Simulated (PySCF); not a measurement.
A geometry optimisation on 3-dimethylamino-1-propyne, `C#CCN(C)C`.

Computed with PBE0-D3(BJ)/def2-SVP geometry optimisation, gas phase (PySCF 2.14.0). Start geometry: GFN2-xTB. The input is one job of a driver script: a line of settings, then coordinates in Å.

Input:
```
{"job": {"xc": "PBE0", "basis": "def2-SVP", "d3": "d3bj", "grid": 1, "kind": "geom"}, "charge": 0, "multiplicity": 1}
C      1.556866    -2.494880    -0.893840
C      0.802696    -1.754181    -0.333168
C     -0.095070    -0.845997     0.356032
N     -0.473932     0.277325    -0.489881
C      0.668690     1.097290    -0.829180
C     -1.525098     1.061211     0.118003
H      2.205152    -3.155220    -1.387882
H      0.392324    -0.513076     1.294716
H     -1.005100    -1.395351     0.620134
H      0.356126     1.866555    -1.533777
H      1.424301     0.472959    -1.302488
H      1.116526     1.587413     0.051597
H     -1.216136     1.531763     1.066775
H     -1.823071     1.847094    -0.574820
H     -2.388687     0.425084     0.310211
```

Task: Estimate the output.

Result: 
```
step   0  E = -250.12766054  max force = 0.013603
step   1  E = -250.12967407  max force = 0.002568
step   2  E = -250.12970284  max force = 0.000546
step   3  E = -250.12970471  max force = 0.000293
optimisation converged
```

Energies in Eh; «max force» is the largest Cartesian gradient component in Eh/bohr.

Task: Give the first gradient maximum in eV/Å.

Result: With 1 Eh/bohr = 51.422 eV/Å, 0.699 eV/Å.

Task: How much energy does the optimisation release, in kJ/mol?

Result: E(step 0) − E(last step) = 0.002044 Eh, which is 5.4 kJ/mol.

In short: final energy -250.12970 Eh after 3 steps; dipole 0.83 D.

Task: Estimate the wall time. Hardware: an Arm Neoverse V1 with one thread, on a shared host.

Result: About 23 s.
Labels such as C1 count atoms from 1, the log's own numbers from 0.
